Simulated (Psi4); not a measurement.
# wB97X-V/cc-pVTZ run of SiHCl (SMILES [SiH]Cl)

What is the vertical singlet–triplet gap of SiHCl at wB97X-V/cc-pVTZ? 

The results are computed with Psi4 1.11.

2 further runs of the same task are left out: 2 that didn't finish.

### Step 1. The system as given

SiHCl has 3 atoms, charge 0, and is taken as a singlet. As SMILES, `[SiH]Cl`. The shape is that of a PBE0-D4/def2-TZVP optimisation.

Bond lengths: Si1–Cl2 2.077 Å, Si1–H3 1.529 Å. Angles: Cl2–Si1–H3 94.7°.

### Step 2. The energy at wB97X-V/cc-pVTZ

Contents of input.in:

```
memory 2200 MB

molecule mol {
  0 1
  Si
  Cl 1 2.077189
  H 1 1.52916 2 94.70332
  units angstrom
  symmetry c1
}

set basis cc-pVTZ
set puream true
set e_convergence 1e-09
set d_convergence 1e-08
set scf_type pk
set dft_radial_points 99
set dft_spherical_points 590

e_tot, wfn = energy("wb97x-v", return_wfn=True)
```

The run is started by

```console
$ psi4 -n 1 input.in input.out
```

input.out:

```text
[...]
  Running in c1 symmetry.
[...]
  Nuclear repulsion =   68.835528784326954
[...]
  Multiplicity = 1
[...]
  Nalpha       = 16
  Nbeta        = 16
[...]
    Number of basis functions: 82
[...]
   @RKS iter   1:  -750.17752641578466   -4.42188e-01   2.72546e-03 ADIIS/DIIS
[...]
   @RKS iter  11:  -750.19358590342824   -2.27374e-12   3.21881e-09 DIIS
[...]
    Orbital Energies [Eh]
    ---------------------
    Doubly Occupied:
       1A   -101.547497     2A    -66.211103     3A     -9.565190
       4A     -7.317546     5A     -7.315075     6A     -7.312317
       7A     -5.440934     8A     -3.795797     9A     -3.790368
      10A     -3.784710    11A     -0.959433    12A     -0.626331
      13A     -0.486739    14A     -0.453817    15A     -0.444045
      16A     -0.340286
[...]
  @RKS Final Energy:  -750.19358590342824
   => Energetics <=
    Nuclear Repulsion Energy =             68.8355287843269537
    One-Electron Energy =               -1173.9514037787203051
    Two-Electron Energy =                 391.9758024625082840
    DFT Exchange-Correlation Energy =     -37.1875969889370026
    Empirical Dispersion Energy =           0.0000000000000000
    VV10 Nonlocal Energy =                  0.1340836173938791
    Total Energy =                       -750.1935859034282430
[...]
 Multipole Moments:
 ------------------------------------------------------------------------------------
     Multipole            Electronic (a.u.)      Nuclear  (a.u.)        Total (a.u.)
 ------------------------------------------------------------------------------------
 L = 1.  Multiply by 2.5417464519 to convert [e a0] to [Debye]
 Dipole X            :          1.3091083           -1.4276608           -0.1185524
 Dipole Y            :         -1.6624897            2.0687757            0.4062860
 Dipole Z            :         -0.0000000            0.0000000           -0.0000000
 Magnitude           :                                                    0.4232292
[...]
```

Wall time 88 s (1 thread of Intel Xeon at 2.50GHz (Skylake/Cascade Lake), shared host); peak memory 0.91 GiB.

### Step 3. The triplet

Contents of job.py:

```python
import psi4

psi4.set_memory(2200000000)
psi4.set_num_threads(1)
psi4.set_output_file('clhsi.out', False)

molecule = psi4.geometry("""
0 3
Si    -0.548300     0.570970    -0.233910
Cl     1.275420     0.352820     0.736230
H     -0.727130    -0.923790    -0.502320
symmetry c1
""")

options = {'basis': 'cc-pVTZ', 'reference': 'uks', 'puream': True, 'e_convergence': 1e-09, 'd_convergence': 1e-08, 'scf_type': 'pk', 'dft_radial_points': 99, 'dft_spherical_points': 590, 'maxiter': 100}
psi4.set_options(options)

e, wfn = psi4.energy('wb97x-v', return_wfn=True)
print(f'total energy {e:.8f} hartree = {e * 27.211386:.5f} eV')
```

The run is started by

```console
$ python job.py
```

clhsi.out:

```text
[...]
  Running in c1 symmetry.
[...]
  Nuclear repulsion =   68.835515998020284
[...]
  Multiplicity = 3
[...]
  Nalpha       = 17
  Nbeta        = 15
[...]
    Number of basis functions: 82
[...]
   @UKS iter   1:  -750.10861771545763   -3.73280e-01   2.74751e-03 ADIIS/DIIS
[...]
   @UKS iter  13:  -750.13008324347118   -1.23919e-11   8.22168e-09 DIIS
[...]
   @S^2 Observed:                2.004520018E+00
[...]
    Orbital Energies [Eh]
    ---------------------
    Alpha Occupied:
       1A   -101.550965     2A    -66.213665     3A     -9.567938
       4A     -7.321855     5A     -7.316450     6A     -7.316266
       7A     -5.445542     8A     -3.797639     9A     -3.796825
      10A     -3.794661    11A     -0.963219    12A     -0.652965
      13A     -0.501697    14A     -0.461537    15A     -0.456440
      16A     -0.388212    17A     -0.280739
    Alpha Virtual:
      18A      0.059497    19A      0.112483    20A      0.219665
      21A      0.254088    22A      0.260023    23A      0.276883
      24A      0.285586    25A      0.295301    26A      0.326312
[...]
  @UKS Final Energy:  -750.13008324347118
   => Energetics <=
    Nuclear Repulsion Energy =             68.8355159980202842
    One-Electron Energy =               -1173.8142919041206369
    Two-Electron Energy =                 391.8905883332313920
    DFT Exchange-Correlation Energy =     -37.1756614077180174
    Empirical Dispersion Energy =           0.0000000000000000
    VV10 Nonlocal Energy =                  0.1337657371158101
    Total Energy =                       -750.1300832434711765
[...]
 Multipole Moments:
 ------------------------------------------------------------------------------------
     Multipole            Electronic (a.u.)      Nuclear  (a.u.)        Total (a.u.)
 ------------------------------------------------------------------------------------
 L = 1.  Multiply by 2.5417464519 to convert [e a0] to [Debye]
 Dipole X            :          1.6615103           -2.2079082           -0.5463979
 Dipole Y            :          1.3000675           -1.2013293            0.0987383
 Dipole Z            :         -0.0000000           -0.0000000           -0.0000000
 Magnitude           :                                                    0.5552476
[...]
```

Standard output:

```text
total energy -750.13008324 hartree = -20412.07925 eV
```

Run time: 1.9 min. Hardware: 1 thread of Intel Xeon at 2.50GHz (Skylake/Cascade Lake), shared host; peak memory 0.91 GiB.

### Step 4. What came out

Level: wB97X-V/cc-pVTZ.

```
                                        quantity          value
                           singlet: total energy  -750.19359 Eh
                          singlet: dipole moment         1.08 D
                            singlet: HOMO energy       -9.26 eV
                            singlet: LUMO energy       -0.84 eV
                          singlet: HOMO–LUMO gap        8.42 eV
                           triplet: total energy  -750.13008 Eh
                          triplet: dipole moment         1.41 D
     triplet: HOMO energy (highest over α and β)       -7.64 eV
      triplet: LUMO energy (lowest over α and β)       -2.68 eV
                                   triplet: ⟨S²⟩          2.005
vertical energy of the triplet above the singlet       1.728 eV
```

At this shape the triplet lies 1.73 eV (167 kJ/mol) above the singlet.
